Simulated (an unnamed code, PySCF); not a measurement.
The pair A = C2H4 (SMILES C=C) (first 6 atoms), B = C2H4 (SMILES C=C); geometry from B3LYP-D3(BJ)/def2-TZVP.
(charge 0, multiplicity 1):
```xyz
12

C      0.7226     0.1054     0.5433
C     -0.5615    -0.2180     0.4987
H      1.3121     0.2184    -0.3585
H      1.2377     0.2709     1.4817
H     -1.1537    -0.3316     1.3985
H     -1.0740    -0.3826    -0.4415
C     -0.2415     0.6980     4.2529
C      0.0812    -0.5859     4.3049
H     -0.3414     1.2242     3.3113
H     -0.4193     1.2765     5.1515
H      0.1804    -1.1095     5.2482
H      0.2595    -1.1671     3.4083
```

Correlated levels freeze the cores. Rows in 6-31G* carry no dispersion term and start afresh at each structure (6-31G* with six Cartesian d functions).

Programs: unnamed code (Gaussian orbitals); PySCF for 6-31G* rows.

Total energies (hartree), monomers frozen at their geometry in the pair:

```
structure                 HF/6-31G*  HF/aug-cc-pVDZ  MP2/aug-cc-pVDZ
---------------------  ------------  --------------  ---------------
AB                     -156.0630492    -156.0866754     -156.6592589
A in the pair's basis   -78.0320604     -78.0438792      -78.3286826
B in the pair's basis   -78.0320602     -78.0438792      -78.3286829
A                       -78.0314762     -78.0436953      -78.3279680
B                       -78.0314761     -78.0436953      -78.3279684
```

Question: Work out the interaction energy without and with the counterpoise correction, and the superposition error, for each level.

Answer: 
E(AB) − E(A) − E(B), times 627.509 kcal/mol, with the monomers in their own basis and then in the pair's basis:
- HF/6-31G*: -0.06 uncorrected, 0.67 corrected; the monomers gain 0.73 kcal/mol from borrowed functions
- HF/aug-cc-pVDZ: 0.45 uncorrected, 0.68 corrected; the monomers gain 0.23 kcal/mol from borrowed functions
- MP2/aug-cc-pVDZ: -2.08 uncorrected, -1.19 corrected; the monomers gain 0.90 kcal/mol from borrowed functions

The unnamed code is a program for electronic structure.
